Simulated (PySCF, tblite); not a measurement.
# C4H8O: changes of charge, part 3 of 3

tblite 0.8.0 and PySCF 2.14.0. Atoms count from 0.

## 14. Single point (C₄H₈O− (doublet)): wB97X-D3(BJ)/ma-def2-TZVP

Geometry: PBE0-D3(BJ)/ma-def2-SVP, that of another charge or spin state.

What the job is given:

```
{"job": {"kind": "sp", "xc": "wB97X", "basis": "ma-def2-TZVP", "d3": "d3bj", "grid": 2}, "charge": -1, "multiplicity": 2}
C     -1.315547     0.492601     0.904046
C     -0.654886    -0.606491     0.085314
C      0.866358    -0.626632     0.218618
C      1.525083     0.590215    -0.364345
O      2.407519     1.219640     0.157688
H     -2.410595     0.463555     0.803392
H     -1.075144     0.391867     1.974165
H     -0.981052     1.493687     0.587480
H     -0.925632    -0.494742    -0.979674
H     -1.048317    -1.589430     0.390354
H      1.189045    -0.735492     1.266004
H      1.273471    -1.489666    -0.341158
H      1.140776     0.892725    -1.376441
```

The log of the run:

```text
final grid: 99016 points
cycle   1  E = -232.6111794735  dE = -1.513e-03  |g| = 2.882e-02  |ddm| = 3.268e+01
cycle   2  E = -232.6113977255  dE = -2.183e-04  |g| = 2.548e-02  |ddm| = 4.069e+00
cycle   3  E = -232.6117094614  dE = -3.117e-04  |g| = 6.331e-03  |ddm| = 3.284e+00
cycle   4  E = -232.6117583866  dE = -4.893e-05  |g| = 2.741e-03  |ddm| = 1.104e+00
cycle   5  E = -232.6118196598  dE = -6.127e-05  |g| = 1.872e-03  |ddm| = 1.664e+00
cycle   6  E = -232.6118881736  dE = -6.851e-05  |g| = 1.286e-03  |ddm| = 4.503e+00
cycle   7  E = -232.6119305804  dE = -4.241e-05  |g| = 6.481e-04  |ddm| = 8.263e+00
cycle   8  E = -232.6119391269  dE = -8.546e-06  |g| = 3.691e-04  |ddm| = 5.537e+00
cycle   9  E = -232.6119406239  dE = -1.497e-06  |g| = 2.453e-04  |ddm| = 2.467e+00
cycle  10  E = -232.6119416784  dE = -1.055e-06  |g| = 1.767e-04  |ddm| = 2.013e+00
cycle  11  E = -232.6119423195  dE = -6.411e-07  |g| = 1.358e-04  |ddm| = 1.289e+00
cycle  12  E = -232.6119428596  dE = -5.401e-07  |g| = 1.003e-04  |ddm| = 1.271e+00
cycle  13  E = -232.6119432091  dE = -3.495e-07  |g| = 6.859e-05  |ddm| = 1.185e+00
cycle  14  E = -232.6119433931  dE = -1.840e-07  |g| = 3.662e-05  |ddm| = 1.210e+00
cycle  15  E = -232.6119434311  dE = -3.795e-08  |g| = 2.020e-05  |ddm| = 4.593e-01
cycle  16  E = -232.6119434361  dE = -4.985e-09  |g| = 1.402e-05  |ddm| = 2.064e-01
converged SCF energy = -232.6119434361
```

Wall time 52 s (1 thread of Arm Neoverse N1, shared host); peak memory 0.91 GiB.

## 15. Changes of charge: wB97X-D3(BJ)/ma-def2-TZVP

This step combines the energies above: geometries from PBE0-D3(BJ)/ma-def2-SVP, zero-point and thermal terms from PBE0-D3(BJ)/ma-def2-SVP.

The job, as its differences from that of step 14:

```diff
@@ -1,2 +1,2 @@
-{"job": {"kind": "sp", "xc": "wB97X", "basis": "ma-def2-TZVP", "d3": "d3bj", "grid": 2}, "charge": -1, "multiplicity": 2}
+{"job": {"kind": "rx", "dirs": [1, -1], "geom": {"xc": "PBE0", "basis": "ma-def2-SVP", "d3": "d3bj", "grid": 1}, "hess": 1, "level": {"xc": "wB97X", "basis": "ma-def2-TZVP", "d3": "d3bj"}}, "charge": 0, "multiplicity": 1}
 C     -1.315547     0.492601     0.904046
```

Output (the driver's rows laid out field by field):

```text
ionisation and electron attachment, wB97X-D3(BJ)/ma-def2-TZVP // PBE0-D3(BJ)/ma-def2-SVP

row 1
  change                  oxidation
  charge                  1
  multiplicity            2
  vertical_ev             9.9346
  vertical_s2             0.758
  formula                 C4H8O
  smiles                  CCCC=[O+]
  kept                    yes
  pieces                  1
  point_group             C1
  adiabatic_electronic_ev 9.8486
  adiabatic_ev            9.7464
  free_energy_ev          9.7269
  s2                      0.758
  bonds_moved             2 3 1.501 1.539; 3 4 1.203 1.183; 0 1 1.521 1.508; 1 9 1.102 1.113
  spin_on                 4 O 0.694; 2 C 0.163; 12 H 0.11
  charge_moved            4 O 0.418; 12 H 0.169
  vertical_back_ev        9.6315
  relaxation_parent_ev    0.2171
  relaxation_ion_ev       0.086
  reorganisation_ev       0.3031

row 2
  change                  reduction
  charge                  -1
  multiplicity            2
  vertical_ev             -0.9769
  vertical_s2             0.75
  unbound                 yes
```

Run time: 26 min. Hardware: 1 thread of Arm Neoverse N1, shared host; peak memory 0.91 GiB.

Energy taken up on oxidation, or given off on reduction (eV; adiabatic with zero-point energy):

```tsv
change	product	vertical	adiabatic	free energy	reorganisation	⟨S²⟩
oxidation (multiplicity 2)	CCCC=[O+]	9.93	9.75	9.73	0.30	0.76
reduction (multiplicity 2)	–	-0.98	–	–	–	–
```

On oxidation to multiplicity 2 charge changes most on O4 (+0.42 e), H12 (+0.17 e); the spin sits on O4 (0.69), C2 (0.16), H12 (0.11); the bond C2–C3 goes from 1.501 to 1.539 Å.

## 16. Single point (C₄H₈O+ (doublet)): wB97X-D3(BJ)/def2-SVP

Geometry: PBE0-D3(BJ)/ma-def2-SVP, that of another charge or spin state.

The job, as its differences from that of step 15:

```diff
@@ -1,2 +1,2 @@
-{"job": {"kind": "rx", "dirs": [1, -1], "geom": {"xc": "PBE0", "basis": "ma-def2-SVP", "d3": "d3bj", "grid": 1}, "hess": 1, "level": {"xc": "wB97X", "basis": "ma-def2-TZVP", "d3": "d3bj"}}, "charge": 0, "multiplicity": 1}
+{"job": {"kind": "sp", "xc": "wB97X", "basis": "def2-SVP", "d3": "d3bj", "grid": 2}, "charge": 1, "multiplicity": 2}
 C     -1.315547     0.492601     0.904046
```

The log of the run:

```text
coarse grid: 10392 points
cycle   1  E = -231.8198927570  dE =  1.024e+00  |g| = 5.469e-01  |ddm| = 2.414e+00
cycle   2  E = -231.6835917738  dE =  1.363e-01  |g| = 8.820e-01  |ddm| = 9.928e-01
cycle   3  E = -231.9794587595  dE = -2.959e-01  |g| = 6.248e-02  |ddm| = 5.686e-01
cycle   4  E = -231.9830122739  dE = -3.554e-03  |g| = 4.504e-02  |ddm| = 1.036e-01
cycle   5  E = -231.9848892149  dE = -1.877e-03  |g| = 1.807e-02  |ddm| = 6.938e-02
cycle   6  E = -231.9858613169  dE = -9.721e-04  |g| = 9.956e-03  |ddm| = 5.861e-02
cycle   7  E = -231.9862652406  dE = -4.039e-04  |g| = 3.688e-03  |ddm| = 4.934e-02
cycle   8  E = -231.9863165780  dE = -5.134e-05  |g| = 9.752e-04  |ddm| = 1.924e-02
cycle   9  E = -231.9863198596  dE = -3.282e-06  |g| = 3.567e-04  |ddm| = 4.751e-03
final grid: 99016 points
cycle  10  E = -232.0238747942  dE = -1.466e-05  |g| = 3.489e-03  |ddm| = 1.125e-02
cycle  11  E = -232.0238716343  dE =  3.160e-06  |g| = 4.672e-03  |ddm| = 5.381e-03
cycle  12  E = -232.0238799611  dE = -8.327e-06  |g| = 2.581e-04  |ddm| = 2.899e-03
cycle  13  E = -232.0238800193  dE = -5.819e-08  |g| = 1.257e-04  |ddm| = 4.170e-04
cycle  14  E = -232.0238800463  dE = -2.694e-08  |g| = 4.910e-05  |ddm| = 2.938e-04
cycle  15  E = -232.0238800587  dE = -1.242e-08  |g| = 2.654e-05  |ddm| = 2.508e-04
cycle  16  E = -232.0238800618  dE = -3.099e-09  |g| = 1.048e-05  |ddm| = 1.483e-04
converged SCF energy = -232.0238800618
```

Wall time 13 s (1 thread of Arm Neoverse N1, shared host); peak memory 0.61 GiB.

Energy -232.023880 Eh. This run belongs to a set with a faulty input, which the set's summary names.

## 17. Single point (C₄H₈O): wB97X-D3(BJ)/def2-SVP

Geometry: PBE0-D3(BJ)/ma-def2-SVP, that of another charge or spin state.

What the job is given:

```
{"job": {"kind": "sp", "xc": "wB97X", "basis": "def2-SVP", "d3": "d3bj", "grid": 2}, "charge": 0, "multiplicity": 1}
C     -1.364285     0.480931     0.672448
C     -0.606324    -0.643852     0.013578
C      0.884206    -0.678382     0.297285
C      1.533592     0.645280    -0.144783
O      2.574000     0.710673    -0.703608
H     -2.446298     0.379999     0.495975
H     -1.199601     0.524385     1.759545
H     -1.106490     1.471456     0.240976
H     -0.799465    -0.697128    -1.070522
H     -0.955207    -1.625810     0.405634
H      1.110321    -0.665473     1.384477
H      1.430394    -1.507402    -0.174398
H      0.953479     1.579805     0.103128
```

The log of the run:

```text
coarse grid: 10392 points
cycle   1  E = -232.2106107561  dE =  6.609e-01  |g| = 7.738e-01  |ddm| = 3.429e+00
cycle   2  E = -232.1205512881  dE =  9.006e-02  |g| = 1.102e+00  |ddm| = 1.745e+00
cycle   3  E = -232.3410292227  dE = -2.205e-01  |g| = 3.925e-02  |ddm| = 1.048e+00
cycle   4  E = -232.3415314238  dE = -5.022e-04  |g| = 2.146e-02  |ddm| = 7.001e-02
cycle   5  E = -232.3416616867  dE = -1.303e-04  |g| = 6.201e-03  |ddm| = 3.277e-02
cycle   6  E = -232.3416764231  dE = -1.474e-05  |g| = 1.647e-03  |ddm| = 1.520e-02
cycle   7  E = -232.3416777918  dE = -1.369e-06  |g| = 4.762e-04  |ddm| = 6.937e-03
final grid: 99016 points
cycle   8  E = -232.3797749569  dE = -1.431e-05  |g| = 5.372e-03  |ddm| = 1.448e-02
cycle   9  E = -232.3797719065  dE =  3.050e-06  |g| = 6.941e-03  |ddm| = 9.608e-03
cycle  10  E = -232.3797805583  dE = -8.652e-06  |g| = 2.635e-04  |ddm| = 5.292e-03
cycle  11  E = -232.3797805740  dE = -1.562e-08  |g| = 1.288e-04  |ddm| = 3.743e-04
cycle  12  E = -232.3797805782  dE = -4.255e-09  |g| = 1.361e-05  |ddm| = 1.431e-04
converged SCF energy = -232.3797805782
```

Run time: 5.8 s. Hardware: 1 thread of Arm Neoverse N1, shared host; peak memory 0.61 GiB.

Energy -232.379781 Eh. This run belongs to a set with a faulty input, which the set's summary names.

## 18. Single point (C₄H₈O+ (doublet), CCCC=[O+]): wB97X-D3(BJ)/def2-SVP

Geometry: PBE0-D3(BJ)/ma-def2-SVP.

The job, as its differences from that of step 17:

```diff
@@ -1,2 +1,2 @@
-{"job": {"kind": "sp", "xc": "wB97X", "basis": "def2-SVP", "d3": "d3bj", "grid": 2}, "charge": 0, "multiplicity": 1}
+{"job": {"kind": "sp", "xc": "wB97X", "basis": "def2-SVP", "d3": "d3bj", "grid": 2}, "charge": 1, "multiplicity": 2}
 C     -1.364285     0.480931     0.672448
```

The log of the run:

```text
final grid: 99016 points
cycle   1  E = -231.9666174761  dE = -2.821e-03  |g| = 3.909e-01  |ddm| = 6.671e-01
cycle   2  E = -231.9126830277  dE =  5.393e-02  |g| = 5.462e-01  |ddm| = 5.921e-01
cycle   3  E = -232.0250634335  dE = -1.124e-01  |g| = 4.620e-02  |ddm| = 3.633e-01
cycle   4  E = -232.0263278290  dE = -1.264e-03  |g| = 1.295e-02  |ddm| = 5.184e-02
cycle   5  E = -232.0267101948  dE = -3.824e-04  |g| = 7.579e-03  |ddm| = 3.396e-02
cycle   6  E = -232.0268721164  dE = -1.619e-04  |g| = 4.551e-03  |ddm| = 2.360e-02
cycle   7  E = -232.0269518804  dE = -7.976e-05  |g| = 1.465e-03  |ddm| = 2.407e-02
cycle   8  E = -232.0269600292  dE = -8.149e-06  |g| = 4.633e-04  |ddm| = 8.687e-03
cycle   9  E = -232.0269605306  dE = -5.014e-07  |g| = 1.726e-04  |ddm| = 1.494e-03
cycle  10  E = -232.0269606206  dE = -8.995e-08  |g| = 8.130e-05  |ddm| = 6.634e-04
cycle  11  E = -232.0269606346  dE = -1.399e-08  |g| = 3.337e-05  |ddm| = 2.548e-04
cycle  12  E = -232.0269606372  dE = -2.680e-09  |g| = 1.337e-05  |ddm| = 1.043e-04
converged SCF energy = -232.0269606372
```

It took 14 s on 1 thread of Arm Neoverse N1, shared host; peak memory 0.61 GiB.

Energy -232.026961 Eh. This run belongs to a set with a faulty input, which the set's summary names.

## 19. Single point (C4H8O− (doublet)): wB97X-D3(BJ)/def2-SVP

Geometry: PBE0-D3(BJ)/ma-def2-SVP, that of another charge or spin state.

What the job is given:

```
{"job": {"kind": "sp", "xc": "wB97X", "basis": "def2-SVP", "d3": "d3bj", "grid": 2}, "charge": -1, "multiplicity": 2}
C     -1.315547     0.492601     0.904046
C     -0.654886    -0.606491     0.085314
C      0.866358    -0.626632     0.218618
C      1.525083     0.590215    -0.364345
O      2.407519     1.219640     0.157688
H     -2.410595     0.463555     0.803392
H     -1.075144     0.391867     1.974165
H     -0.981052     1.493687     0.587480
H     -0.925632    -0.494742    -0.979674
H     -1.048317    -1.589430     0.390354
H      1.189045    -0.735492     1.266004
H      1.273471    -1.489666    -0.341158
H      1.140776     0.892725    -1.376441
```

The log of the run:

```text
coarse grid: 10392 points
cycle   1  E = -232.1101530807  dE =  7.333e-01  |g| = 6.014e-01  |ddm| = 2.566e+00
cycle   2  E = -232.0047190403  dE =  1.054e-01  |g| = 8.137e-01  |ddm| = 4.512e+00
cycle   3  E = -232.2730169833  dE = -2.683e-01  |g| = 5.906e-02  |ddm| = 3.256e+00
cycle   4  E = -232.2755431218  dE = -2.526e-03  |g| = 3.121e-02  |ddm| = 2.054e-01
cycle   5  E = -232.2763162671  dE = -7.731e-04  |g| = 9.253e-03  |ddm| = 8.578e-02
cycle   6  E = -232.2765457137  dE = -2.294e-04  |g| = 4.147e-03  |ddm| = 1.121e-01
cycle   7  E = -232.2765977699  dE = -5.206e-05  |g| = 1.287e-03  |ddm| = 6.917e-02
cycle   8  E = -232.2766034155  dE = -5.646e-06  |g| = 7.276e-04  |ddm| = 2.277e-02
final grid: 99016 points
cycle   9  E = -232.3143698112  dE = -1.826e-05  |g| = 3.282e-03  |ddm| = 1.746e-02
cycle  10  E = -232.3143700732  dE = -2.620e-07  |g| = 3.702e-03  |ddm| = 1.129e-02
cycle  11  E = -232.3143752913  dE = -5.218e-06  |g| = 3.031e-04  |ddm| = 5.510e-03
cycle  12  E = -232.3143757659  dE = -4.746e-07  |g| = 2.086e-04  |ddm| = 6.558e-03
cycle  13  E = -232.3143759762  dE = -2.103e-07  |g| = 1.242e-04  |ddm| = 4.341e-03
cycle  14  E = -232.3143761354  dE = -1.592e-07  |g| = 2.928e-05  |ddm| = 7.077e-03
cycle  15  E = -232.3143761411  dE = -5.738e-09  |g| = 1.383e-05  |ddm| = 1.159e-03
converged SCF energy = -232.3143761411
```

Run time: 13 s. Hardware: 1 thread of Arm Neoverse N1, shared host; peak memory 0.61 GiB.

Energy -232.314376 Eh. This run belongs to a set with a faulty input, which the set's summary names.

## 20. Changes of charge: wB97X-D3(BJ)/ma-def2-TZVP

This step combines the energies above: geometries from PBE0-D3(BJ)/ma-def2-SVP, zero-point and thermal terms from PBE0-D3(BJ)/ma-def2-SVP.

The job, as its differences from that of step 19:

```diff
@@ -1,2 +1,2 @@
-{"job": {"kind": "sp", "xc": "wB97X", "basis": "def2-SVP", "d3": "d3bj", "grid": 2}, "charge": -1, "multiplicity": 2}
+{"job": {"kind": "rx", "dirs": [1, -1], "geom": {"xc": "PBE0", "basis": "ma-def2-SVP", "d3": "d3bj", "grid": 1}, "hess": 1, "level": {"xc": "wB97X", "basis": "ma-def2-TZVP", "d3": "d3bj", "basis_products": "def2-SVP"}}, "charge": 0, "multiplicity": 1}
 C     -1.315547     0.492601     0.904046
```

Output (the driver's rows laid out field by field):

```text
ionisation and electron attachment, wB97X-D3(BJ)/ma-def2-TZVP // PBE0-D3(BJ)/ma-def2-SVP

row 1
  change                  oxidation
  charge                  1
  multiplicity            2
  vertical_ev             16.9789
  vertical_s2             0.758
  formula                 C4H8O
  smiles                  CCCC=[O+]
  kept                    yes
  pieces                  1
  point_group             C1
  adiabatic_electronic_ev 16.8951
  adiabatic_ev            16.7929
  free_energy_ev          16.7734
  s2                      0.758
  bonds_moved             2 3 1.501 1.539; 3 4 1.203 1.183; 0 1 1.521 1.508; 1 9 1.102 1.113
  spin_on                 4 O 0.697; 2 C 0.161; 12 H 0.109
  charge_moved            4 O 0.43; 12 H 0.164
  vertical_back_ev        9.6007
  relaxation_parent_ev    7.2944
  relaxation_ion_ev       0.0838
  reorganisation_ev       7.3782

row 2
  change                  reduction
  charge                  -1
  multiplicity            2
  vertical_ev             -9.0741
  vertical_s2             0.753
```

It took 65 s on 1 thread of Arm Neoverse N1, shared host; peak memory 0.61 GiB.

Diagnosis: the input is at fault (the products take a smaller basis than the parent), so its values are no properties of the molecule.

## 21. Results

This closing draws on all 3 parts.

| quantity | value |
| --- | --- |
| strongest single infrared mode (GFN2-xTB) | 1796 cm⁻¹, 303 km/mol |
| zero-point energy (GFN2-xTB) | 69.7 kcal/mol |
| point group | C1 |
| rotational constants (main isotopes) | 10.47, 2.90, 2.53 GHz |
| ionisation energy (wB97X-D3(BJ)/ma-def2-TZVP) | vertical 9.93 eV, adiabatic 9.75 eV |
| electron affinity (wB97X-D3(BJ)/ma-def2-TZVP) | vertical -0.98 eV (unbound: the value hangs on the basis) |
| runs | 0 failed, 1 ended on unsound input |

What this shows: No mode is imaginary among the 33: a minimum at this level. The strongest single mode, at 1796 cm⁻¹, moves mainly C3 and O4. GFN2-xTB is a fitted tight-binding method: band positions and strengths are rough. Its intensities can rank the bands wrongly. Relaxing lowered the energy by 0.034 eV in 5 steps; the close pair that moved most is C3–H12, from 1.110 to 1.124 Å (PBE0/ma-def2-SVP). At wB97X-D3(BJ)/ma-def2-TZVP, relaxation with the zero-point term after oxidation moves the energy taken up from 9.93 eV (vertical) to 9.75 eV (adiabatic, with zero-point energy).
